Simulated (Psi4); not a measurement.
# C2H2FP (SMILES FC1=CP1), step by step

Wanted: a structure relaxation (singlet C2H2FP, B3LYP-D4/pcseg-1), then a single-point energy (doublet C2H2FP+, UB3LYP-D4/pcseg-1), then a structure relaxation (doublet C2H2FP+, UB3LYP-D4/pcseg-1), then a single-point energy (singlet C2H2FP, B3LYP-D4/pcseg-1) of C2H2FP. 

Program for the calculation: Psi4 1.11.

## Step 1: The system as given

The species is C2H2FP (6 atoms), meant as a singlet with charge 0. As SMILES, `FC1=CP1`. The shape is that of a GFN2-xTB optimisation. The run starts from this shape.

Bond lengths: F1–C2 1.317 Å, C2–C3 1.304 Å, C2–P4 1.826 Å, C3–P4 1.862 Å, C3–H5 1.066 Å, P4–H6 1.422 Å. Angles: F1–C2–C3 143.2°, F1–C2–P4 146.0°, C3–C2–P4 70.7°, C2–C3–P4 67.8°, C2–P4–C3 41.4°, C2–C3–H5 146.0°, P4–C3–H5 146.1°, C2–P4–H6 97.7°, C3–P4–H6 98.5°.

## Step 2: A geometry optimisation at B3LYP-D4/pcseg-1 (density fitting) (run 1)

The input, input.in:

```
memory 1600 mb

molecule {
  0 1
  F     -1.328690    -1.276320     0.883530
  C     -0.498350    -0.518260     0.197520
  C      0.765540    -0.314070    -0.052530
  P     -0.336720     0.818860    -1.036160
  H      1.766220    -0.626830     0.140790
  H     -0.368000     1.916620    -0.133160
  symmetry c1
}


energy_value, wavefunction = opt("b3lyp-d4/pcseg-1", return_wfn=True)
```

Launch:

```sh
psi4 -n 1 input.in input.out
```

input.out:

```text
[...]
  Running in c1 symmetry.
[...]
  Nuclear repulsion =  141.515124427191779
[...]
  Multiplicity = 1
[...]
  Nalpha       = 19
  Nbeta        = 19
[...]
    Number of basis functions: 70
[...]
   @DF-RKS iter   1:  -518.24165687463187    4.79963e-02   9.44516e-03 DIIS/ADIIS
[...]
   @DF-RKS iter   7:  -518.48529404807437   -1.36424e-12   5.09558e-09 DIIS
[...]
    Orbital Energies [Eh]
    ---------------------
    Doubly Occupied:
       1A    -77.081015     2A    -24.719288     3A    -10.287918
       4A    -10.212645     5A     -6.572813     6A     -4.739539
       7A     -4.737319     8A     -4.734504     9A     -1.265520
      10A     -0.857883    11A     -0.621405    12A     -0.603052
      13A     -0.529244    14A     -0.498975    15A     -0.486650
      16A     -0.384935    17A     -0.330652    18A     -0.315872
      19A     -0.252900
[...]
  @DF-RKS Final Energy:  -518.48529404807437
   => Energetics <=
    Nuclear Repulsion Energy =            141.0430437425773391
    One-Electron Energy =                -994.4669792984128662
    Two-Electron Energy =                 371.4704503505311095
    DFT Exchange-Correlation Energy =     -36.5249614175227464
    Empirical Dispersion Energy =          -0.0068474252471587
    VV10 Nonlocal Energy =                  0.0000000000000000
    Total Energy =                       -518.4852940480743655
[...]
 Multipole Moments:
 ------------------------------------------------------------------------------------
     Multipole            Electronic (a.u.)      Nuclear  (a.u.)        Total (a.u.)
 ------------------------------------------------------------------------------------
 L = 1.  Multiply by 2.5417464519 to convert [e a0] to [Debye]
 Dipole X            :         -2.4542257            2.9037225            0.4494967
 Dipole Y            :         -1.5369357            1.6808094            0.1438737
 Dipole Z            :         -0.0161750            0.1214647            0.1052896
 Magnitude           :                                                    0.4835627
[...]
  -Total Gradient:
     Atom            X                  Y                   Z
    ------   -----------------  -----------------  -----------------
       1       -0.000017273828     0.000007463227    -0.000029123797
       2       -0.000004113687     0.000030759659    -0.000025553980
       3        0.000010732446     0.000012387166    -0.000007591522
       4       -0.000005972654     0.000034997838    -0.000005576133
       5       -0.000012340034    -0.000016755837     0.000031016365
       6        0.000011419903    -0.000004189317    -0.000014830905
[...]
    Final optimized geometry and variables:
    Molecular point group: c1
    Full point group: C1
    Geometry (in Angstrom), charge = 0, multiplicity = 1:
    F           -0.921870202932    -1.166058435701     1.057679515299
    C           -0.074717382106    -0.417800254075     0.363791027153
    C            1.184788785716    -0.244705333057     0.134452673004
    P            0.062775276295     0.922286117563    -0.853376503121
    H            2.210762024638    -0.539398379718     0.318500721424
    H            0.020595995280     2.064112064477     0.037845311594
    Psi4 run time: 0:00:40.84
[...]
```

Standard output:

```text
Optimizer: Optimization complete!
```

It took 43 s on 1 thread of Intel Xeon Platinum 8259CL at 2.50GHz (Skylake/Cascade Lake), shared host; peak memory 0.5 GiB.

Steps, from the record of the run:

```csv
step,energy from the first frame kept (eV),largest force (eV/Å)
0,0.0000,1.2760
1,-0.0329,0.3645
2,-0.0360,0.2018
3,-0.0371,0.0580
4,-0.0376,0.0325
5,-0.0376,0.0141
6,-0.0376,0.0021
```

After the run. Bond lengths: F1–C2 1.326 Å, C2–C3 1.292 Å, C2–P4 1.816 Å, C3–P4 1.896 Å, C3–H5 1.083 Å, P4–H6 1.449 Å. Angles: F1–C2–C3 142.3°, F1–C2–P4 144.6°, C3–C2–P4 73.0°, C2–C3–P4 66.3°, C2–P4–C3 40.7°, C2–C3–H5 149.0°, P4–C3–H5 144.7°, C2–P4–H6 99.6°, C3–P4–H6 100.5°.

## Step 3: The doublet cation: a single-point energy at UB3LYP-D4/pcseg-1 (density fitting) (run 2)

The input, job.inp:

```
memory 1600 MB

molecule mol {
  1 2
  F
  C 1 R2
  C 2 R3 1 A3
  P 2 R4 3 A4 1 D4
  H 3 R5 2 A5 1 D5
  H 4 R6 2 A6 3 D6

  R2 = 1.326288
  R3 = 1.291864
  A3 = 142.29887
  R4 = 1.815552
  A4 = 73.0374
  D4 = -178.40277
  R5 = 1.083207
  A5 = 148.96163
  D5 = 0.09763
  R6 = 1.449076
  A6 = 99.61841
  D6 = -94.91082
}

set basis pcseg-1
set reference uks

E, wfn = energy("b3lyp-d4", return_wfn=True)
```

Launch:

```sh
psi4 -i job.inp -o job.out -n 1
```

job.out:

```text
[...]
  Running in c1 symmetry.
[...]
  Nuclear repulsion =  141.043086144896392
[...]
  Multiplicity = 2
[...]
  Nalpha       = 19
  Nbeta        = 18
[...]
    Number of basis functions: 70
[...]
   @DF-UKS iter   1:  -517.92610638303222    3.32189e-01   8.60256e-03 DIIS/ADIIS
[...]
   @DF-UKS iter  12:  -518.13744456481641   -1.71434e-08   3.53970e-07 DIIS
[...]
   @S^2 Observed:                7.557395875E-01
[...]
    Orbital Energies [Eh]
    ---------------------
    Alpha Occupied:
       1A    -77.373125     2A    -24.957301     3A    -10.563987
       4A    -10.493814     5A     -6.863378     6A     -5.030570
       7A     -5.027693     8A     -5.026692     9A     -1.498166
      10A     -1.136099    11A     -0.874485    12A     -0.851383
      13A     -0.783418    14A     -0.739814    15A     -0.722874
      16A     -0.652167    17A     -0.595661    18A     -0.570805
      19A     -0.537129
    Alpha Virtual:
      20A     -0.281315    21A     -0.264098    22A     -0.220700
      23A     -0.174969    24A     -0.134916    25A     -0.093552
[...]
  @DF-UKS Final Energy:  -518.13744456481641
   => Energetics <=
    Nuclear Repulsion Energy =            141.0430861448963924
    One-Electron Energy =                -984.5144132403962658
    Two-Electron Energy =                 361.5875072441020279
    DFT Exchange-Correlation Energy =     -36.2478588488139621
    Empirical Dispersion Energy =          -0.0057658646046341
    VV10 Nonlocal Energy =                  0.0000000000000000
    Total Energy =                       -518.1374445648164055
[...]
 Multipole Moments:
 ------------------------------------------------------------------------------------
     Multipole            Electronic (a.u.)      Nuclear  (a.u.)        Total (a.u.)
 ------------------------------------------------------------------------------------
 L = 1.  Multiply by 2.5417464519 to convert [e a0] to [Debye]
 Dipole X            :          1.0097820           -1.3252331           -0.3154511
 Dipole Y            :          1.4173657           -1.4179810           -0.0006153
 Dipole Z            :         -1.3330209            2.7394445            1.4064236
 Magnitude           :                                                    1.4413664
[...]
```

Run time: 13 s. Hardware: 1 thread of Intel Xeon Platinum 8259CL at 2.50GHz (Skylake/Cascade Lake), shared host; peak memory 0.45 GiB.

## Step 4: The doublet cation: a geometry optimisation at UB3LYP-D4/pcseg-1 (density fitting) (run 3)

The input, calc.inp:

```
memory 1600 mb

molecule geom {
  1 2
  F     -1.330581    -1.265718     0.879223
  C     -0.483428    -0.517460     0.185334
  C      0.776078    -0.344365    -0.044004
  P     -0.345935     0.822626    -1.031833
  H      1.802051    -0.639058     0.140044
  H     -0.388115     1.964452    -0.140612
  symmetry c1
}

set basis pcseg-1
set reference uks

E, wfn = optimize("b3lyp-d4", return_wfn=True)
print_variables()
```

Launch:

```sh
psi4 -i calc.inp -o calc.out -n 1
```

calc.out:

```text
[...]
  Running in c1 symmetry.
[...]
  Nuclear repulsion =  141.043064857394938
[...]
  Multiplicity = 2
[...]
  Nalpha       = 19
  Nbeta        = 18
[...]
    Number of basis functions: 70
[...]
   @DF-UKS iter   1:  -517.92610654378518    3.32188e-01   8.60255e-03 ADIIS/DIIS
[...]
   @DF-UKS iter   9:  -518.15013921876823   -3.41061e-13   2.85567e-09 DIIS
[...]
   @S^2 Observed:                7.547622155E-01
[...]
    Orbital Energies [Eh]
    ---------------------
    Alpha Occupied:
       1A    -77.371913     2A    -24.967083     3A    -10.565499
       4A    -10.485946     5A     -6.864404     6A     -5.031901
       7A     -5.028359     8A     -5.027935     9A     -1.527055
      10A     -1.140539    11A     -0.875852    12A     -0.859572
      13A     -0.785245    14A     -0.752719    15A     -0.740916
      16A     -0.650850    17A     -0.602666    18A     -0.583088
      19A     -0.512304
    Alpha Virtual:
      20A     -0.274574    21A     -0.264425    22A     -0.184613
      23A     -0.175901    24A     -0.133534    25A     -0.090739
[...]
  @DF-UKS Final Energy:  -518.15013921876823
   => Energetics <=
    Nuclear Repulsion Energy =            144.2559515926572544
    One-Electron Energy =                -990.7561893290724129
    Two-Electron Energy =                 364.6399546141880137
    DFT Exchange-Correlation Energy =     -36.2840928970049887
    Empirical Dispersion Energy =          -0.0057631995361518
    VV10 Nonlocal Energy =                  0.0000000000000000
    Total Energy =                       -518.1501392187682313
[...]
 Multipole Moments:
 ------------------------------------------------------------------------------------
     Multipole            Electronic (a.u.)      Nuclear  (a.u.)        Total (a.u.)
 ------------------------------------------------------------------------------------
 L = 1.  Multiply by 2.5417464519 to convert [e a0] to [Debye]
 Dipole X            :         -2.0284613            2.8406412            0.8121799
 Dipole Y            :         -0.8163269            1.8613182            1.0449913
 Dipole Z            :         -0.3269377           -0.1181790           -0.4451167
 Magnitude           :                                                    1.3963423
[...]
  -Total Gradient:
     Atom            X                  Y                   Z
    ------   -----------------  -----------------  -----------------
       1        0.000003973477     0.000021582117     0.000012586839
       2        0.000111681761     0.000065933567    -0.000148527730
       3       -0.000086645042     0.000009694641     0.000145789180
       4       -0.000037819561    -0.000043005130     0.000048288659
       5       -0.000016152362    -0.000036200275    -0.000032461079
       6       -0.000006715173     0.000006313905    -0.000011235037
[...]
    Final optimized geometry and variables:
    Molecular point group: c1
    Full point group: C1
    Geometry (in Angstrom), charge = 1, multiplicity = 2:
    F           -0.911696230071    -1.194475904150     0.983312645762
    C           -0.123708610965    -0.441727477123     0.316577498288
    C            1.171001871583    -0.226706572917     0.054450922946
    P            0.082095996819     0.936233293000    -0.750992657942
    H            2.196304790282    -0.537077359293     0.257670271472
    H           -0.003035645114     2.239432578147    -0.131302388572
  Variable Map:
  ----------------------------------------------------------------------------
  "B3LYP-D4(BJ,EEQ)ATM DISPERSION CORRECTION ENERGY" =>      -0.005763199536
  "CURRENT ENERGY"                                   =>    -518.150139218768
[...]
```

Standard output:

```text
Optimizer: Optimization complete!
```

Wall time 85 s (1 thread of Intel Xeon Platinum 8259CL at 2.50GHz (Skylake/Cascade Lake), shared host); peak memory 0.51 GiB.

The path in brief:

```csv
step,energy from the first frame kept (eV),largest force (eV/Å)
0,0.0000,4.2908
1,-0.2358,1.4354
2,-0.3249,0.5801
3,-0.3417,0.3515
4,-0.3452,0.0723
5,-0.3454,0.0262
6,-0.3454,0.0186
7,-0.3454,0.0101
```

After the run. Bond lengths: F1–C2 1.278 Å, C2–C3 1.338 Å, C2–P4 1.755 Å, C3–P4 1.785 Å, C3–H5 1.090 Å, P4–H6 1.446 Å. Angles: F1–C2–C3 142.5°, F1–C2–P4 148.5°, C3–C2–P4 69.0°, C2–C3–P4 66.6°, C2–P4–C3 44.4°, C2–C3–H5 145.8°, P4–C3–H5 147.5°, C2–P4–H6 116.1°, C3–P4–H6 115.5°.

## Step 5: The energy at B3LYP-D4/pcseg-1 (density fitting) (run 4)

The input, c2h2fp.py:

```python
import psi4

psi4.set_memory(1600000000)
psi4.set_num_threads(1)
psi4.core.set_output_file('run.log', False)

m = psi4.geometry("""
0 1
F     -2.49520760    -2.44556261     1.52095741
C     -1.00612609    -1.02307316     0.26101086
C      1.44052122    -0.61674236    -0.23433738
P     -0.61721290     1.58089385    -1.75640406
H      3.37806308    -1.20325854     0.14969277
H     -0.77808717     4.04358494    -0.58535967
units bohr
""")

e = psi4.energy("b3lyp-d4/pcseg-1")
print(f'total energy {e:.8f} hartree = {e * 27.211386:.5f} eV')
for k, v in sorted(psi4.core.scalar_variables().items()):
    print(f'{k:45s} {v:18.10f}')
```

Launch:

```sh
python c2h2fp.py
```

run.log:

```text
[...]
  Running in c1 symmetry.
[...]
  Nuclear repulsion =  144.255969883838276
[...]
  Multiplicity = 1
[...]
  Nalpha       = 19
  Nbeta        = 19
[...]
    Number of basis functions: 70
[...]
   @DF-RKS iter   1:  -518.23043175697592    1.71856e-01   9.33032e-03 DIIS/ADIIS
[...]
   @DF-RKS iter  10:  -518.46785437944368   -6.12545e-09   3.55802e-07 DIIS
[...]
    Orbital Energies [Eh]
    ---------------------
    Doubly Occupied:
       1A    -77.071562     2A    -24.737209     3A    -10.296279
       4A    -10.214337     5A     -6.565528     6A     -4.732069
       7A     -4.730400     8A     -4.726421     9A     -1.301239
      10A     -0.870171    11A     -0.645575    12A     -0.601387
      13A     -0.533081    14A     -0.523006    15A     -0.506927
      16A     -0.384263    17A     -0.341635    18A     -0.329393
      19A     -0.222093
[...]
  @DF-RKS Final Energy:  -518.46785437944368
   => Energetics <=
    Nuclear Repulsion Energy =            144.2559698838382758
    One-Electron Energy =               -1000.6359345403902807
    Two-Electron Energy =                 374.4759049475317170
    DFT Exchange-Correlation Energy =     -36.5569453225794589
    Empirical Dispersion Energy =          -0.0068493478438312
    VV10 Nonlocal Energy =                  0.0000000000000000
    Total Energy =                       -518.4678543794436791
[...]
 Multipole Moments:
 ------------------------------------------------------------------------------------
     Multipole            Electronic (a.u.)      Nuclear  (a.u.)        Total (a.u.)
 ------------------------------------------------------------------------------------
 L = 1.  Multiply by 2.5417464519 to convert [e a0] to [Debye]
 Dipole X            :         -2.4338220            2.8406418            0.4068198
 Dipole Y            :         -1.8797069            1.8613193           -0.0183876
 Dipole Z            :          0.4806795           -0.1181789            0.3625006
 Magnitude           :                                                    0.5452037
[...]
```

Standard output:

```text
total energy -518.46785438 hartree = -14108.22891 eV
B3LYP-D4(BJ,EEQ)ATM DISPERSION CORRECTION ENERGY      -0.0068493478
CURRENT ENERGY                                   -518.4678543794
CURRENT REFERENCE ENERGY                         -518.4678543794
DD SOLVATION ENERGY                                 0.0000000000
DFT FUNCTIONAL TOTAL ENERGY                      -518.4610050316
DFT TOTAL ENERGY                                 -518.4678543794
DFT VV10 ENERGY                                     0.0000000000
DFT XC ENERGY                                     -36.5569453226
DISPERSION CORRECTION ENERGY                       -0.0068493478
GRID ELECTRONS ALPHA                               18.9999994601
GRID ELECTRONS BETA                                18.9999994601
GRID ELECTRONS TOTAL                               37.9999989202
NUCLEAR REPULSION ENERGY                          144.2559698838
ONE-ELECTRON ENERGY                             -1000.6359345404
PCM POLARIZATION ENERGY                             0.0000000000
PE ENERGY                                           0.0000000000
SCF ITERATION ENERGY                             -518.4678543794
SCF ITERATIONS                                     10.0000000000
SCF TOTAL ENERGY                                 -518.4678543794
TWO-ELECTRON ENERGY                               374.4759049475
XC GRID RADIAL POINTS                              75.0000000000
XC GRID SPHERICAL POINTS                          302.0000000000
XC GRID TOTAL POINTS                           130273.0000000000
```

Wall time 8.1 s (1 thread of Intel Xeon Platinum 8259CL at 2.50GHz (Skylake/Cascade Lake), shared host); peak memory 0.44 GiB.

## Step 6: What came out

| quantity | value |
| --- | --- |
| run 1, B3LYP-D4/pcseg-1: total energy at the end | -518.48529 Eh |
| run 1, B3LYP-D4/pcseg-1: dipole moment | 1.23 D |
| run 1, B3LYP-D4/pcseg-1: HOMO energy | -6.88 eV |
| run 1, B3LYP-D4/pcseg-1: LUMO energy | -0.83 eV |
| run 1, B3LYP-D4/pcseg-1: HOMO–LUMO gap | 6.05 eV |
| run 1, B3LYP-D4/pcseg-1: dispersion energy | -17.98 kJ/mol |
| doublet cation, run 2: total energy | -518.13744 Eh |
| doublet cation, run 2: HOMO energy (highest over α and β) | -14.62 eV |
| doublet cation, run 2: LUMO energy (lowest over α and β) | -11.99 eV |
| doublet cation, run 2: dispersion energy | -15.14 kJ/mol |
| doublet cation, run 2: ⟨S²⟩ | 0.756 |
| doublet cation, run 3: total energy at the end | -518.15014 Eh |
| doublet cation, run 3: HOMO energy (highest over α and β) | -13.94 eV |
| doublet cation, run 3: LUMO energy (lowest over α and β) | -11.17 eV |
| doublet cation, run 3: dispersion energy | -15.13 kJ/mol |
| doublet cation, run 3: ⟨S²⟩ | 0.755 |
| run 4, B3LYP-D4/pcseg-1: total energy | -518.46785 Eh |
| run 4, B3LYP-D4/pcseg-1: dipole moment | 1.39 D |
| run 4, B3LYP-D4/pcseg-1: HOMO energy | -6.04 eV |
| run 4, B3LYP-D4/pcseg-1: LUMO energy | -0.63 eV |
| run 4, B3LYP-D4/pcseg-1: HOMO–LUMO gap | 5.41 eV |
| adiabatic ionisation energy (to the doublet cation, no zero-point term) | 9.120 eV |

**Reading.** The adiabatic ionisation energy (to the doublet cation, no zero-point term) is 9.12 eV (880 kJ/mol). The optimisation (run 1, B3LYP-D4/pcseg-1) took 7 steps and changed the energy by -0.038 eV. The optimisation (doublet cation, run 3) took 8 steps and changed the energy by -0.345 eV.
